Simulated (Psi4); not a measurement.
# UMN15/cc-pVDZ (sweep point 1) run of AlH2O (SMILES [O][AlH2])

Aim: the vertical ionisation energy of AlH2O at UMN15/cc-pVDZ (sweep point 1), from 2 runs. 

The results are computed with Psi4 1.11.

**1. The system as given**

The species is AlH2O (4 atoms), meant as a doublet with charge 0. As SMILES, `[O][AlH2]`. The coordinates come from a PBE0-D4/def2-TZVP relaxation.

Bond lengths: O1–Al2 1.727 Å, Al2–H3 1.578 Å, Al2–H4 1.578 Å. Angles: O1–Al2–H3 115.8°, O1–Al2–H4 115.8°, H3–Al2–H4 128.3°.

**2. The energy at UMN15/cc-pVDZ (sweep point 1)**

File alh2o.in:

```
memory 1.6 GB

molecule system {
  0 2
  O      0.062600    -0.856300     1.401400
  Al     0.011300     0.029900    -0.080400
  H     -1.149600    -0.360800    -1.076000
  H      1.131100     1.126800    -0.265300
  symmetry c1
}

set reference uks
set puream true
set scf_type pk
set dft_radial_points 99
set dft_spherical_points 590
set maxiter 150

result = energy("mn15/cc-pVDZ")
print_variables()
```

Run with:

```bash
$ psi4 alh2o.in alh2o.out -n 1
```

alh2o.out (excerpt; [...] marks lines left out):

```text
[...]
  Running in c1 symmetry.
[...]
  Nuclear repulsion =   43.785130971524083
[...]
  Multiplicity = 2
[...]
  Nalpha       = 12
  Nbeta        = 11
[...]
    Number of basis functions: 42
[...]
   @UKS iter   1:  -318.15305467255052   -3.28925e-01   2.08289e-02 DIIS/ADIIS
[...]
   @UKS iter  10:  -318.60178219392390   -3.18675e-08   9.48378e-07 DIIS
[...]
   @S^2 Observed:                7.542136649E-01
[...]
    Orbital Energies [Eh]
    ---------------------
    Alpha Occupied:
       1A    -55.318197     2A    -18.870447     3A     -4.080740
       4A     -2.773431     5A     -2.767126     6A     -2.764498
       7A     -0.994777     8A     -0.471517     9A     -0.441607
      10A     -0.395174    11A     -0.390816    12A     -0.347772
    Alpha Virtual:
      13A     -0.029611    14A      0.045520    15A      0.059000
      16A      0.148835    17A      0.194538    18A      0.244550
      19A      0.265122    20A      0.266965    21A      0.305953
      22A      0.348519    23A      0.405726    24A      0.429680
      25A      0.512181    26A      0.712419    27A      0.729500
[...]
  @UKS Final Energy:  -318.60178219392390
   => Energetics <=
    Nuclear Repulsion Energy =             43.7851309715240831
    One-Electron Energy =                -528.7269696637990819
    Two-Electron Energy =                 182.1894044587872656
    DFT Exchange-Correlation Energy =     -15.8493479604361429
    Empirical Dispersion Energy =           0.0000000000000000
    VV10 Nonlocal Energy =                  0.0000000000000000
    Total Energy =                       -318.6017821939238956
[...]
 Multipole Moments:
 ------------------------------------------------------------------------------------
     Multipole            Electronic (a.u.)      Nuclear  (a.u.)        Total (a.u.)
 ------------------------------------------------------------------------------------
 L = 1.  Multiply by 2.5417464519 to convert [e a0] to [Debye]
 Dipole X            :          0.0361711           -0.0547747           -0.0186036
 Dipole Y            :         -0.6190500            0.9427464            0.3236964
 Dipole Z            :          1.0346220           -1.5760525           -0.5414305
 Magnitude           :                                                    0.6310883
[...]
```

Wall time 15 s (1 thread of AMD EPYC 7B13 (Zen 3), shared host); peak memory 0.95 GiB.

**3. The singlet cation at the same level**

File alh2o.dat:

```
memory 1600 mb

molecule {
  1 1
  O      0.062600    -0.856300     1.401400
  Al     0.011300     0.029900    -0.080400
  H     -1.149600    -0.360800    -1.076000
  H      1.131100     1.126800    -0.265300
  symmetry c1
}

set basis cc-pVDZ
set puream true
set scf_type pk
set dft_radial_points 99
set dft_spherical_points 590

energy("mn15")
```

Run with:

```bash
$ psi4 -i alh2o.dat -o alh2o.out -n 1
```

alh2o.out (excerpt; [...] marks lines left out):

```text
[...]
  Running in c1 symmetry.
[...]
  Nuclear repulsion =   43.785130971524083
[...]
  Multiplicity = 1
[...]
  Nalpha       = 11
  Nbeta        = 11
[...]
    Number of basis functions: 42
[...]
   @RKS iter   1:  -317.66022439625010    1.63905e-01   2.05149e-02 ADIIS/DIIS
[...]
   @RKS iter  10:  -318.15125010225415   -1.11072e-10   5.94467e-07 DIIS
[...]
    Orbital Energies [Eh]
    ---------------------
    Doubly Occupied:
       1A    -55.612960     2A    -19.206662     3A     -4.374667
       4A     -3.066075     5A     -3.061310     6A     -3.059460
       7A     -1.276263     8A     -0.750216     9A     -0.674358
      10A     -0.673732    11A     -0.648253
[...]
  @RKS Final Energy:  -318.15125010225415
   => Energetics <=
    Nuclear Repulsion Energy =             43.7851309715240831
    One-Electron Energy =                -521.8557035848407395
    Two-Electron Energy =                 175.5628924706408327
    DFT Exchange-Correlation Energy =     -15.6435699595783948
    Empirical Dispersion Energy =           0.0000000000000000
    VV10 Nonlocal Energy =                  0.0000000000000000
    Total Energy =                       -318.1512501022541528
[...]
 Multipole Moments:
 ------------------------------------------------------------------------------------
     Multipole            Electronic (a.u.)      Nuclear  (a.u.)        Total (a.u.)
 ------------------------------------------------------------------------------------
 L = 1.  Multiply by 2.5417464519 to convert [e a0] to [Debye]
 Dipole X            :          0.0082397           -0.0547747           -0.0465350
 Dipole Y            :         -0.1389009            0.9427464            0.8038455
 Dipole Z            :          0.2317885           -1.5760525           -1.3442639
 Magnitude           :                                                    1.5669648
[...]
```

It took 10 s on 1 thread of AMD EPYC 7B13 (Zen 3), shared host; peak memory 0.95 GiB.

**4. Outcome**

At UMN15/cc-pVDZ (sweep point 1):

| quantity | value |
| --- | --- |
| doublet AlH2O: total energy | -318.60178 Eh |
| doublet AlH2O: dipole moment | 1.60 D |
| doublet AlH2O: HOMO energy (highest over α and β) | -9.46 eV |
| doublet AlH2O: LUMO energy (lowest over α and β) | -3.30 eV |
| doublet AlH2O: ⟨S²⟩ | 0.754 |
| singlet cation: total energy | -318.15125 Eh |
| singlet cation: HOMO energy | -17.64 eV |
| singlet cation: LUMO energy | -13.71 eV |
| singlet cation: HOMO–LUMO gap | 3.93 eV |
| vertical ionisation energy (to the singlet cation) | 12.260 eV |

What this shows: The vertical ionisation energy comes to 12.26 eV (1183 kJ/mol). Only the singlet of the ionised species was computed; a triplet could lie lower.
